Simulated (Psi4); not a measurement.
# One shape, several levels: SiH3SO (SMILES O[SiH2][S])

Aim: a comparison of 3 runs (UHF/cc-pVDZ, UHF/def2-SVP, ROHF/cc-pV(D+d)Z) of SiH3SO. 

The results are computed with Psi4 1.11.

## 1. Starting point

The species is SiH3SO (6 atoms), meant as a doublet with charge 0. As SMILES, `O[SiH2][S]`. Geometry: relaxed at PBE0-D4/def2-TZVP. This is one conformer, not always the lowest.

Bond lengths: O1–Si2 1.639 Å, Si2–S3 2.114 Å, O1–H4 0.959 Å, Si2–H5 1.491 Å, Si2–H6 1.479 Å. Angles: O1–Si2–S3 115.7°, O1–Si2–H5 112.5°, O1–Si2–H6 104.9°, S3–Si2–H5 101.6°, S3–Si2–H6 110.7°, Si2–O1–H4 117.8°, H5–Si2–H6 111.7°.

## 2. A single-point energy at UHF/cc-pVDZ (run 1)

File input.dat:

```
memory 1600 MB

molecule geom {
  0 2
  O     -0.506200    -1.252800     0.071600
  Si     0.267300     0.188600     0.177600
  S     -0.863300     1.879100    -0.400100
  H     -0.970300    -1.452500    -0.743200
  H      1.434000     0.278400    -0.746100
  H      0.680600     0.295200     1.593900
  units angstrom
  symmetry c1
}

set basis cc-pVDZ
set reference uhf
set puream true
set e_convergence 1e-09
set d_convergence 1e-08
set scf_type pk
set maxiter 200

energy('hf')
print_variables()
```

The run is started by

```
$ psi4 -n 1 input.dat output.dat
```

output.dat:

```text
[...]
  Running in c1 symmetry.
[...]
  Nuclear repulsion =  143.416103855826407
[...]
  Multiplicity = 2
[...]
  Nalpha       = 21
  Nbeta        = 20
[...]
    Number of basis functions: 65
[...]
   @UHF iter   1:  -763.00447173946577   -6.86364e-01   6.60104e-03 ADIIS/DIIS
[...]
   @UHF iter  23:  -763.12110172156940   -3.86535e-12   7.12460e-09 DIIS
[...]
   @S^2 Observed:                7.584692045E-01
[...]
    Orbital Energies [Eh]
    ---------------------
    Alpha Occupied:
       1A    -91.970993     2A    -68.836831     3A    -20.572406
       4A     -8.975781     5A     -6.671091     6A     -6.653081
       7A     -6.650882     8A     -6.180839     9A     -4.288099
      10A     -4.287053    11A     -4.286330    12A     -1.356922
      13A     -0.981778    14A     -0.761176    15A     -0.642618
      16A     -0.568770    17A     -0.561330    18A     -0.503137
      19A     -0.456526    20A     -0.439619    21A     -0.401474
    Alpha Virtual:
      22A      0.156400    23A      0.177500    24A      0.207160
      25A      0.222487    26A      0.233854    27A      0.402461
[...]
  @UHF Final Energy:  -763.12110172156940
   => Energetics <=
    Nuclear Repulsion Energy =            143.4161038558264067
    One-Electron Energy =               -1341.6592708010036858
    Two-Electron Energy =                 435.1220652236079900
    Total Energy =                       -763.1211017215694028
  UHF NO Occupations:
  HONO-2 :   19  A 1.9997588
  HONO-1 :   20  A 1.9963711
[...]
 Multipole Moments:
 ------------------------------------------------------------------------------------
     Multipole            Electronic (a.u.)      Nuclear  (a.u.)        Total (a.u.)
 ------------------------------------------------------------------------------------
 L = 1.  Multiply by 2.5417464519 to convert [e a0] to [Debye]
 Dipole X            :         -2.0035208            2.0354972            0.0319764
 Dipole Y            :          2.1354474           -2.3884804           -0.2530329
 Dipole Z            :         -0.7074964            0.3302123           -0.3772841
 Magnitude           :                                                    0.4554025
[...]
```

It took 5.1 s on 1 thread of Intel Xeon Platinum 8488C (Sapphire Rapids), shared host; peak memory 0.33 GiB.

## 3. The energy at UHF/def2-SVP (run 2)

File h3ossi.py:

```python
import psi4

psi4.set_memory('1600 MB')
psi4.set_num_threads(1)
psi4.core.set_output_file('output.dat', False)

mol = psi4.geometry("""
0 2
O     -0.95657936    -2.36744889     0.13530439
Si     0.50512379     0.35640235     0.33561536
S     -1.63140056     3.55098436    -0.75607942
H     -1.83360126    -2.74482720    -1.40444446
H      2.70986726     0.52609975    -1.40992466
H      1.28614760     0.55784715     3.01203447
units au
symmetry c1
no_reorient
no_com
""")

options = {'basis': 'def2-SVP', 'reference': 'uhf', 'puream': True, 'e_convergence': 1e-09, 'd_convergence': 1e-08, 'scf_type': 'pk', 'maxiter': 200}
psi4.set_options(options)

E = psi4.energy('scf')
print(f'scf energy: {E:.10f} Eh')
for k, v in sorted(psi4.core.scalar_variables().items()):
    print(f'{k:45s} {v:18.10f}')
```

The run is started by

```
$ python h3ossi.py
```

output.dat:

```text
[...]
  Running in c1 symmetry.
[...]
  Nuclear repulsion =  143.416104003592295
[...]
  Multiplicity = 2
[...]
  Nalpha       = 21
  Nbeta        = 20
[...]
    Number of basis functions: 65
[...]
   @UHF iter   1:  -762.72871233959120   -6.89781e-01   6.56475e-03 DIIS/ADIIS
[...]
   @UHF iter  23:  -762.84148188061488   -3.06954e-12   5.28692e-09 DIIS
[...]
   @S^2 Observed:                7.579015674E-01
[...]
    Orbital Energies [Eh]
    ---------------------
    Alpha Occupied:
       1A    -91.934840     2A    -68.806799     3A    -20.565079
       4A     -8.972385     5A     -6.673412     6A     -6.655660
       7A     -6.653463     8A     -6.173082     9A     -4.284425
      10A     -4.283640    11A     -4.282880    12A     -1.337182
      13A     -0.978546    14A     -0.760983    15A     -0.641465
      16A     -0.571494    17A     -0.563084    18A     -0.504159
      19A     -0.457454    20A     -0.440552    21A     -0.402174
    Alpha Virtual:
      22A      0.157422    23A      0.194727    24A      0.209966
      25A      0.223988    26A      0.247952    27A      0.330634
[...]
  @UHF Final Energy:  -762.84148188061488
   => Energetics <=
    Nuclear Repulsion Energy =            143.4161040035922952
    One-Electron Energy =               -1341.3052753719780412
    Two-Electron Energy =                 435.0476894877706968
    Total Energy =                       -762.8414818806149924
  UHF NO Occupations:
  HONO-2 :   19  A 1.9997871
  HONO-1 :   20  A 1.9965967
[...]
 Multipole Moments:
 ------------------------------------------------------------------------------------
     Multipole            Electronic (a.u.)      Nuclear  (a.u.)        Total (a.u.)
 ------------------------------------------------------------------------------------
 L = 1.  Multiply by 2.5417464519 to convert [e a0] to [Debye]
 Dipole X            :         24.5441672          -24.5208972            0.0232700
 Dipole Y            :        -41.4388560           41.2049112           -0.2339448
 Dipole Z            :          5.7218184           -6.1185552           -0.3967368
 Magnitude           :                                                    0.4611635
[...]
```

Standard output:

```text
scf energy: -762.8414818806 Eh
CURRENT ENERGY                                   -762.8414818806
CURRENT REFERENCE ENERGY                         -762.8414818806
DD SOLVATION ENERGY                                 0.0000000000
HF KINETIC ENERGY                                 762.5959833010
HF POTENTIAL ENERGY                             -1525.4374651816
HF TOTAL ENERGY                                  -762.8414818806
HF VIRIAL RATIO                                     2.0003219248
NUCLEAR REPULSION ENERGY                          143.4161040036
ONE-ELECTRON ENERGY                             -1341.3052753720
PCM POLARIZATION ENERGY                             0.0000000000
PE ENERGY                                           0.0000000000
SCF ITERATION ENERGY                             -762.8414818806
SCF ITERATIONS                                     23.0000000000
SCF TOTAL ENERGY                                 -762.8414818806
TWO-ELECTRON ENERGY                               435.0476894878
```

Wall time 2.2 s (1 thread of Intel Xeon Platinum 8488C (Sapphire Rapids), shared host); peak memory 0.22 GiB.

## 4. A single-point energy at ROHF/cc-pV(D+d)Z (density fitting) (run 3)

File calc.py:

```python
import psi4

psi4.set_memory('1600 MB')
psi4.set_num_threads(1)
psi4.core.set_output_file('output.dat', False)

geom = psi4.geometry("""
0 2
O     -0.95657936    -2.36744889     0.13530439
Si     0.50512379     0.35640235     0.33561536
S     -1.63140056     3.55098436    -0.75607942
H     -1.83360126    -2.74482720    -1.40444446
H      2.70986726     0.52609975    -1.40992466
H      1.28614760     0.55784715     3.01203447
units au
symmetry c1
""")

psi4.set_options({
    'reference': 'rohf',
    'scf_type': 'df',
})

E = psi4.energy("scf/cc-pV(D+d)Z", molecule=geom)
print('E =', round(E, 9))
```

The run is started by

```
$ python calc.py
```

output.dat:

```text
[...]
  Running in c1 symmetry.
[...]
  Nuclear repulsion =  143.416104003592295
[...]
  Multiplicity = 2
[...]
  Nalpha       = 21
  Nbeta        = 20
[...]
    Number of basis functions: 75
[...]
   @DF-ROHF iter   1:  -763.01780563405316   -6.99848e-01   4.09008e-03 DIIS
[...]
   @DF-ROHF iter  13:  -763.13028077917420   -6.56765e-07   5.64899e-07 DIIS
[...]
    Orbital Energies [Eh]
    ---------------------
    Doubly Occupied:
       1A    -91.967602     2A    -68.830344     3A    -20.573615
       4A     -8.971721     5A     -6.652478     6A     -6.651194
       7A     -6.648973     8A     -6.173300     9A     -4.280792
      10A     -4.279781    11A     -4.278933    12A     -1.357655
      13A     -0.934439    14A     -0.757943    15A     -0.637486
      16A     -0.569177    17A     -0.556949    18A     -0.484504
      19A     -0.448180    20A     -0.391061
    Singly Occupied:
      21A     -0.220996
[...]
  @DF-ROHF Final Energy:  -763.13028077917420
   => Energetics <=
    Nuclear Repulsion Energy =            143.4161040035922952
    One-Electron Energy =               -1341.7487624053285344
    Two-Electron Energy =                 435.2023776225620395
    Total Energy =                       -763.1302807791743135
[...]
 Multipole Moments:
 ------------------------------------------------------------------------------------
     Multipole            Electronic (a.u.)      Nuclear  (a.u.)        Total (a.u.)
 ------------------------------------------------------------------------------------
 L = 1.  Multiply by 2.5417464519 to convert [e a0] to [Debye]
 Dipole X            :         -2.0208409            2.0354972            0.0146563
 Dipole Y            :          2.1415835           -2.3884804           -0.2468969
 Dipole Z            :         -0.7158955            0.3302123           -0.3856832
 Magnitude           :                                                    0.4581751
[...]
```

Standard output:

```text
E = -763.130280779
```

Run time: 1.9 s. Hardware: 1 thread of Intel Xeon Platinum 8488C (Sapphire Rapids), shared host; peak memory 0.24 GiB.

## 5. Overview of the runs

```tsv
run	level	integrals	integral approximation	SCF convergence threshold	partner	energy (Eh)	dipole moment (D)	HOMO energy (eV)	LUMO energy (eV)	wall time
1	UHF/cc-pVDZ	pk	none	1e-09	base	-763.121102	1.16	-10.31	-0.02	5.1 s
2	UHF/def2-SVP	pk	none	1e-09	base	-762.841482	1.17	-10.33	0.09	2.2 s
3	ROHF/cc-pV(D+d)Z (density fitting)	df	program's default	–	gas phase	-763.130281	1.16	–	–	1.9 s
```

## 6. Results

```
            quantity          value
 run 3: total energy  -763.13028 Eh
run 3: dipole moment         1.16 D
```

**Reading.** The dipole moment runs from 1.16 D (UHF/cc-pVDZ) to 1.17 D (UHF/def2-SVP). All runs together took 9.2 s, the longest 5.1 s.
